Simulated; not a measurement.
Born–Oppenheimer molecular dynamics of H9NSi2 (12 atoms, charge 0, multiplicity 1). It starts at the highest image of a converged band. Of that band: Neighbouring images differ by up to 2.3 eV, so the band resolves the path poorly. A vibrational analysis at the climbing image gives one clearly imaginary mode, 1370i cm⁻¹: a first-order saddle point.

All numbers below come from an electronic-structure code, RKS r2SCAN-D4/6-31G*.

```json
{"ensemble": "NVE (velocity Verlet)", "time step": "0.5 fs", "steps asked": "200", "starting velocities drawn for": "300 K", "seed": "2219"}
```

Frames 0.5 fs apart, positions in Å, forces in eV/Å.

Velocities at 50 fs (Å/ps):

```
Si 4.70 -3.12 -0.13
Si 1.04 2.68 -8.86
H 16.77 -3.58 5.07
H 7.26 13.88 5.98
H -34.48 -7.16 -19.28
H -5.30 -12.76 6.58
N 2.38 -1.83 12.44
H -6.90 -13.29 5.04
H 23.09 4.87 22.60
H 29.77 6.62 47.59
H -100.24 23.65 11.12
H -122.83 25.51 -7.26
```

```xyz
12
Properties=species:S:1:pos:R:3:forces:R:3 time_fs=50 energy_less_start_eV=-1.650 T=1578
Si -0.155 0.071 0.149 -0.70 0.44 0.89
Si -0.002 -0.066 2.481 0.34 -0.36 0.92
H -0.718 -1.418 2.599 0.37 0.57 0.24
H 1.377 -0.260 3.046 -0.06 0.02 -0.05
H -0.659 0.877 3.474 0.00 -0.11 -0.50
H 0.960 -0.633 -0.425 0.83 -0.20 -0.57
N -0.800 1.429 -0.747 -0.27 -1.09 0.27
H -1.651 1.630 -0.253 -0.92 0.24 -0.02
H -0.368 2.317 -0.876 0.94 0.49 -0.10
H -1.205 -0.945 0.404 -0.54 0.01 -1.08
H -5.570 1.074 0.782 -2.84 1.02 -2.10
H -5.057 0.890 1.161 2.84 -1.02 2.10
12
Properties=species:S:1:pos:R:3:forces:R:3 time_fs=50.5 energy_less_start_eV=-1.610 T=1549
Si -0.153 0.069 0.149 -0.59 0.51 0.94
Si -0.001 -0.065 2.476 0.43 -0.36 1.02
H -0.709 -1.419 2.602 0.36 0.55 0.23
H 1.381 -0.253 3.049 -0.13 0.05 -0.06
H -0.676 0.873 3.464 0.03 -0.11 -0.50
H 0.958 -0.640 -0.423 0.85 -0.22 -0.60
N -0.799 1.428 -0.741 -0.17 -0.75 0.20
H -1.656 1.623 -0.251 -0.81 0.27 -0.07
H -0.355 2.320 -0.864 0.71 0.16 -0.02
H -1.191 -0.942 0.426 -0.69 -0.10 -1.12
H -5.624 1.087 0.785 -3.09 1.13 -2.29
H -5.115 0.902 1.160 3.10 -1.13 2.29
12
Properties=species:S:1:pos:R:3:forces:R:3 time_fs=51 energy_less_start_eV=-1.644 T=1572
Si -0.151 0.068 0.149 -0.46 0.54 0.95
Si -0.001 -0.063 2.472 0.52 -0.34 1.11
H -0.699 -1.419 2.605 0.34 0.52 0.21
H 1.384 -0.246 3.052 -0.20 0.07 -0.07
H -0.693 0.869 3.453 0.06 -0.10 -0.50
H 0.959 -0.647 -0.422 0.83 -0.21 -0.60
N -0.798 1.427 -0.735 -0.10 -0.37 0.15
H -1.662 1.618 -0.248 -0.63 0.28 -0.16
H -0.341 2.324 -0.853 0.44 -0.20 0.05
H -1.178 -0.938 0.446 -0.81 -0.19 -1.15
H -5.685 1.103 0.782 -2.45 0.91 -1.81
H -5.166 0.910 1.165 2.45 -0.91 1.81
12
Properties=species:S:1:pos:R:3:forces:R:3 time_fs=51.5 energy_less_start_eV=-1.699 T=1612
Si -0.149 0.066 0.149 -0.32 0.52 0.94
Si 0.000 -0.062 2.468 0.62 -0.32 1.18
H -0.689 -1.417 2.609 0.32 0.46 0.20
H 1.387 -0.238 3.054 -0.26 0.10 -0.08
H -0.710 0.865 3.440 0.07 -0.09 -0.48
H 0.961 -0.655 -0.422 0.77 -0.17 -0.58
N -0.797 1.425 -0.729 -0.08 0.01 0.13
H -1.670 1.613 -0.246 -0.40 0.29 -0.26
H -0.325 2.327 -0.842 0.18 -0.54 0.12
H -1.168 -0.936 0.463 -0.92 -0.27 -1.17
H -5.752 1.121 0.776 -1.27 0.48 -0.94
H -5.210 0.917 1.173 1.28 -0.49 0.94
12
Properties=species:S:1:pos:R:3:forces:R:3 time_fs=52 energy_less_start_eV=-1.717 T=1625
Si -0.146 0.065 0.150 -0.16 0.47 0.92
Si 0.001 -0.061 2.464 0.72 -0.28 1.23
H -0.677 -1.415 2.614 0.28 0.39 0.19
H 1.389 -0.231 3.057 -0.30 0.12 -0.09
H -0.727 0.860 3.426 0.09 -0.06 -0.46
H 0.965 -0.663 -0.424 0.67 -0.10 -0.54
N -0.796 1.424 -0.722 -0.09 0.34 0.13
H -1.679 1.608 -0.245 -0.14 0.29 -0.37
H -0.310 2.328 -0.831 -0.07 -0.83 0.18
H -1.159 -0.934 0.478 -1.00 -0.33 -1.18
H -5.821 1.140 0.767 -0.07 0.03 -0.06
H -5.252 0.923 1.184 0.07 -0.03 0.06
12
Properties=species:S:1:pos:R:3:forces:R:3 time_fs=52.5 energy_less_start_eV=-1.686 T=1603
Si -0.144 0.063 0.150 -0.01 0.37 0.88
Si 0.001 -0.060 2.460 0.82 -0.24 1.27
H -0.665 -1.411 2.618 0.24 0.30 0.18
H 1.391 -0.223 3.059 -0.34 0.14 -0.09
H -0.744 0.856 3.411 0.10 -0.03 -0.44
H 0.971 -0.671 -0.427 0.54 -0.02 -0.48
N -0.795 1.423 -0.716 -0.13 0.60 0.13
H -1.688 1.605 -0.245 0.11 0.29 -0.47
H -0.294 2.328 -0.819 -0.29 -1.03 0.21
H -1.153 -0.933 0.489 -1.04 -0.37 -1.19
H -5.891 1.159 0.757 0.89 -0.34 0.65
H -5.294 0.928 1.195 -0.88 0.34 -0.64
12
Properties=species:S:1:pos:R:3:forces:R:3 time_fs=53 energy_less_start_eV=-1.630 T=1561
Si -0.142 0.062 0.150 0.13 0.23 0.82
Si 0.002 -0.059 2.456 0.91 -0.19 1.30
H -0.653 -1.407 2.624 0.19 0.20 0.17
H 1.391 -0.215 3.061 -0.36 0.16 -0.09
H -0.760 0.851 3.395 0.10 0.01 -0.40
H 0.978 -0.679 -0.431 0.39 0.07 -0.42
N -0.794 1.422 -0.710 -0.18 0.77 0.14
H -1.697 1.602 -0.245 0.34 0.29 -0.55
H -0.279 2.325 -0.806 -0.46 -1.14 0.23
H -1.150 -0.932 0.498 -1.06 -0.38 -1.20
H -5.959 1.178 0.750 1.53 -0.60 1.12
H -5.337 0.934 1.205 -1.53 0.60 -1.12
12
Properties=species:S:1:pos:R:3:forces:R:3 time_fs=53.5 energy_less_start_eV=-1.580 T=1524
Si -0.140 0.061 0.151 0.24 0.06 0.76
Si 0.003 -0.057 2.452 0.99 -0.13 1.31
H -0.640 -1.403 2.629 0.14 0.08 0.16
H 1.391 -0.207 3.063 -0.36 0.18 -0.08
H -0.776 0.846 3.378 0.09 0.05 -0.37
H 0.986 -0.688 -0.436 0.23 0.17 -0.34
N -0.793 1.421 -0.703 -0.24 0.84 0.14
H -1.706 1.599 -0.247 0.53 0.28 -0.61
H -0.265 2.320 -0.793 -0.57 -1.16 0.24
H -1.149 -0.933 0.503 -1.04 -0.37 -1.21
H -6.024 1.195 0.745 1.90 -0.75 1.39
H -5.385 0.942 1.212 -1.90 0.75 -1.39
12
Properties=species:S:1:pos:R:3:forces:R:3 time_fs=54 energy_less_start_eV=-1.561 T=1509
Si -0.138 0.059 0.151 0.32 -0.13 0.70
Si 0.004 -0.056 2.449 1.05 -0.07 1.31
H -0.627 -1.398 2.635 0.08 -0.04 0.15
H 1.390 -0.198 3.064 -0.36 0.20 -0.07
H -0.792 0.842 3.361 0.09 0.09 -0.33
H 0.995 -0.696 -0.442 0.07 0.27 -0.27
N -0.792 1.420 -0.697 -0.30 0.82 0.13
H -1.712 1.598 -0.251 0.66 0.29 -0.63
H -0.253 2.311 -0.779 -0.63 -1.08 0.22
H -1.150 -0.934 0.506 -0.99 -0.34 -1.22
H -6.083 1.210 0.743 2.06 -0.82 1.50
H -5.436 0.951 1.215 -2.05 0.82 -1.50
12
Properties=species:S:1:pos:R:3:forces:R:3 time_fs=54.5 energy_less_start_eV=-1.582 T=1525
Si -0.135 0.058 0.152 0.36 -0.33 0.64
Si 0.005 -0.055 2.445 1.10 -0.02 1.29
H -0.613 -1.393 2.642 0.03 -0.16 0.14
H 1.388 -0.188 3.066 -0.34 0.22 -0.05
H -0.808 0.837 3.342 0.08 0.13 -0.29
H 1.004 -0.703 -0.448 -0.08 0.36 -0.19
N -0.791 1.420 -0.690 -0.34 0.70 0.11
H -1.718 1.597 -0.256 0.73 0.29 -0.62
H -0.241 2.300 -0.765 -0.63 -0.91 0.19
H -1.154 -0.937 0.506 -0.92 -0.29 -1.23
H -6.138 1.223 0.745 2.03 -0.82 1.47
H -5.493 0.963 1.215 -2.02 0.81 -1.47
12
Properties=species:S:1:pos:R:3:forces:R:3 time_fs=55 energy_less_start_eV=-1.639 T=1569
Si -0.133 0.057 0.152 0.37 -0.54 0.58
Si 0.006 -0.054 2.442 1.14 0.03 1.27
H -0.600 -1.388 2.648 -0.02 -0.27 0.13
H 1.385 -0.178 3.067 -0.31 0.24 -0.04
H -0.823 0.833 3.323 0.07 0.18 -0.25
H 1.012 -0.709 -0.455 -0.22 0.45 -0.12
N -0.790 1.419 -0.684 -0.37 0.49 0.08
H -1.721 1.597 -0.263 0.73 0.30 -0.59
H -0.232 2.287 -0.751 -0.56 -0.65 0.16
H -1.160 -0.940 0.503 -0.82 -0.22 -1.23
H -6.188 1.234 0.751 1.81 -0.73 1.31
H -5.555 0.976 1.212 -1.80 0.73 -1.31
12
Properties=species:S:1:pos:R:3:forces:R:3 time_fs=55.5 energy_less_start_eV=-1.715 T=1626
Si -0.131 0.055 0.153 0.34 -0.76 0.52
Si 0.007 -0.053 2.438 1.15 0.08 1.25
H -0.586 -1.385 2.655 -0.07 -0.38 0.13
H 1.382 -0.168 3.068 -0.26 0.26 -0.01
H -0.839 0.830 3.303 0.05 0.22 -0.21
H 1.020 -0.714 -0.462 -0.34 0.53 -0.06
N -0.789 1.419 -0.677 -0.39 0.21 0.02
H -1.723 1.597 -0.271 0.66 0.32 -0.52
H -0.224 2.273 -0.736 -0.44 -0.32 0.11
H -1.168 -0.943 0.497 -0.70 -0.14 -1.22
H -6.233 1.244 0.759 1.35 -0.55 0.98
H -5.621 0.991 1.205 -1.35 0.55 -0.98
```

Of the whole run (100 fs, mean temperature of the second half 1743 K): The conserved energy stayed within 0.37 meV per atom of its start (net change 0.16 meV per atom), so the integration is sound. The kinetic energy rose, since the run started high on the potential surface and went downhill. It ends in pieces (H2 + H7NSi2), so much of that is their flight and rotation, not heat. A run of 0.1 ps of so small a system gives no equilibrium averages. The orbitals stay closed-shell, which can raise the energy where a bond breaks towards radicals; this wasn't checked here.

Time of the run: 5.6 min on 1 thread of AMD EPYC 9R45 96-Core Processor (Zen 5), with other jobs on the host, peak memory 0.15 GiB.
